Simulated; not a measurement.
# Molecular dynamics of C₄H₇FS

Input:

```yaml
crystal:
  periodic: [false, false, false]
  atoms:
    - { symbol: C, position_ang: [-0.057272, -1.754684, -0.100096] }
    - { symbol: C, position_ang: [0.896054, -0.55977, 0.035686] }
    - { symbol: S, position_ang: [2.440989, -0.554079, -0.419691] }
    - { symbol: C, position_ang: [0.191964, 0.692915, 0.666329] }
    - { symbol: C, position_ang: [-0.56645, 1.503768, -0.436882] }
    - { symbol: F, position_ang: [-0.700281, 0.307687, 1.679052] }
    - { symbol: H, position_ang: [-0.815412, -1.552189, -0.872751] }
    - { symbol: H, position_ang: [0.483384, -2.668857, -0.373436] }
    - { symbol: H, position_ang: [-0.592121, -1.912845, 0.848293] }
    - { symbol: H, position_ang: [0.983581, 1.355154, 1.092842] }
    - { symbol: H, position_ang: [-1.03892, 2.388525, 0.009358] }
    - { symbol: H, position_ang: [0.13949, 1.832378, -1.209978] }
    - { symbol: H, position_ang: [-1.344506, 0.887197, -0.903727] }
magnetization:
  spin_polarized: true
basis:
  gaussian: { orbitals: STO-3G }
hamiltonian:
  xc: pbe0
md:
  timestep: 0.5
  n_steps: 269
  ensemble: nvt_nose_hoover
  temperature: 1500.0
  initial_velocities: maxwell_boltzmann
  seed: 323847
```

Command:

```bash
$ dft run input.yaml --threads 1 --pin off --max-ram 2048MiB --backend cpu --events-out ev --progress --plain --runs-dir out
```

It starts from a relaxed structure.

Output, in part (step lines, the closing report, with atoms numbered from 0):

```
md step     0: t =     0.00 fs  T =  1500.0 K  F+E_penalty+E_count = -17592.66742182 eV  E_kin = 2.132790 eV  conserved = -17590.53463184 eV  (45 SCF iters)
md step     1: t =     0.50 fs  T =  1467.4 K  F+E_penalty+E_count = -17592.62053107 eV  E_kin = 2.086411 eV  conserved = -17590.53411994 eV  (31 SCF iters)
md step     2: t =     1.00 fs  T =  1377.2 K  F+E_penalty+E_count = -17592.49025391 eV  E_kin = 1.958166 eV  conserved = -17590.53209069 eV  (31 SCF iters)
md step     3: t =     1.50 fs  T =  1251.6 K  F+E_penalty+E_count = -17592.30897832 eV  E_kin = 1.779633 eV  conserved = -17590.52935928 eV  (31 SCF iters)
md step     4: t =     2.00 fs  T =  1119.6 K  F+E_penalty+E_count = -17592.11923963 eV  E_kin = 1.591975 eV  conserved = -17590.52730139 eV  (31 SCF iters)
md step     5: t =     2.50 fs  T =  1003.1 K  F+E_penalty+E_count = -17591.95303534 eV  E_kin = 1.426201 eV  conserved = -17590.52691120 eV  (31 SCF iters)
md step     6: t =     3.00 fs  T =   906.8 K  F+E_penalty+E_count = -17591.81712605 eV  E_kin = 1.289275 eV  conserved = -17590.52798672 eV  (32 SCF iters)
md step     7: t =     3.50 fs  T =   820.5 K  F+E_penalty+E_count = -17591.69576603 eV  E_kin = 1.166585 eV  conserved = -17590.52939263 eV  (31 SCF iters)
[... lines left out ...]
md step   266: t =   133.00 fs  T =   921.5 K  F+E_penalty+E_count = -17590.94684962 eV  E_kin = 1.310222 eV  conserved = -17590.52835876 eV  (32 SCF iters)
md step   267: t =   133.50 fs  T =   904.0 K  F+E_penalty+E_count = -17590.91764985 eV  E_kin = 1.285309 eV  conserved = -17590.52744283 eV  (32 SCF iters)
md step   268: t =   134.00 fs  T =   876.7 K  F+E_penalty+E_count = -17590.87365516 eV  E_kin = 1.246482 eV  conserved = -17590.52555024 eV  (33 SCF iters)
md step   269: t =   134.50 fs  T =   859.4 K  F+E_penalty+E_count = -17590.84412901 eV  E_kin = 1.222014 eV  conserved = -17590.52367267 eV  (29 SCF iters)
Total energy: -17590.84414689 eV, -646.4515988958 hartree
Atom 0 at     0.282490    -1.920311     0.388000 Å, force    -2.534444    -3.904466    -0.528750 eV/Å
Atom 1 at     0.905483    -0.658978     0.118445 Å, force    -1.270113     3.420882     3.164653 eV/Å
Atom 2 at     2.241103    -0.445609    -0.586783 Å, force     5.316939     0.669515    -3.122294 eV/Å
Atom 3 at     0.220823     0.687458     0.792862 Å, force    -3.371033    -5.566305     2.514116 eV/Å
Atom 4 at     0.076762     1.648459    -0.312734 Å, force    -4.696348     1.354523     0.393858 eV/Å
Atom 5 at    -1.171902     0.238128     1.302412 Å, force     3.741414     1.373608    -1.490148 eV/Å
Atom 6 at     0.865845    -2.790990     0.823360 Å, force    -0.358891     1.555962    -0.164937 eV/Å
Atom 7 at    -0.573721    -1.617028     0.974549 Å, force    -0.912578    -0.590013     1.013303 eV/Å
Atom 8 at    -0.147150    -2.339415    -0.565668 Å, force     0.327773     0.306643     0.683292 eV/Å
Atom 9 at     0.750264     0.994272     1.716758 Å, force     0.391679     0.243149    -0.191008 eV/Å
Atom 10 at    -0.460484     2.580215     0.118592 Å, force     0.899722    -1.495246    -1.691586 eV/Å
Atom 11 at     0.963729     1.844095    -0.813103 Å, force     2.749776     0.972680    -0.865445 eV/Å
Atom 12 at    -0.505598     1.015901    -1.039801 Å, force    -0.283895     1.659069     0.284946 eV/Å
Dipole moment:     0.009166     0.014981    -0.016135 e Å
```

The steps, from the saved trajectory:

```tsv
time (fs)	T (K)	potential energy less start (eV)	conserved less start (meV/atom)
0.0	1500	0.000	0.00
4.5	627	1.247	0.39
9.0	714	1.123	0.28
13.5	1134	0.532	0.19
18.0	736	1.109	0.41
22.5	627	1.269	0.40
27.0	961	0.808	0.40
31.5	804	1.048	0.47
36.0	641	1.296	0.64
40.5	803	1.085	0.67
45.0	702	1.251	0.65
49.5	644	1.355	0.74
54.0	1017	0.853	0.55
58.5	807	1.187	0.62
63.0	694	1.376	0.68
67.5	1011	0.959	0.50
72.0	860	1.217	0.56
76.5	737	1.424	0.55
81.0	1299	0.668	0.33
85.5	1007	1.139	0.37
90.0	888	1.345	0.38
94.5	1263	0.861	0.31
99.0	947	1.363	0.44
103.5	834	1.561	0.49
108.0	1157	1.144	0.45
112.5	1193	1.147	0.53
117.0	904	1.604	0.69
121.5	980	1.535	0.83
126.0	1309	1.113	0.71
130.5	908	1.727	0.87
```

The run went to its last step. The conserved energy stayed within 0.9 meV per atom of its start (net change 0.84 meV per atom), so the integration is sound. The mean temperature of the second half is 33 % below the set value. A run of 0.13 ps of so small a system gives no equilibrium averages. Limits of this set-up: minimal basis.

The same pairs are bonded in the first frame and the last. Pairs count as bonded within 1.25 times the sum of covalent radii (0.12 Å more for H–H).

Last frame:

```xyz
13
Properties=species:S:1:pos:R:3
C 0.282 -1.920 0.388
C 0.905 -0.659 0.118
S 2.241 -0.446 -0.587
C 0.221 0.688 0.793
C 0.077 1.649 -0.313
F -1.172 0.238 1.302
H 0.866 -2.791 0.823
H -0.574 -1.617 0.975
H -0.147 -2.339 -0.566
H 0.750 0.994 1.717
H -0.461 2.580 0.119
H 0.964 1.844 -0.813
H -0.506 1.016 -1.040
```

Time of the run: 18 min on 1 CPU thread of a shared host.
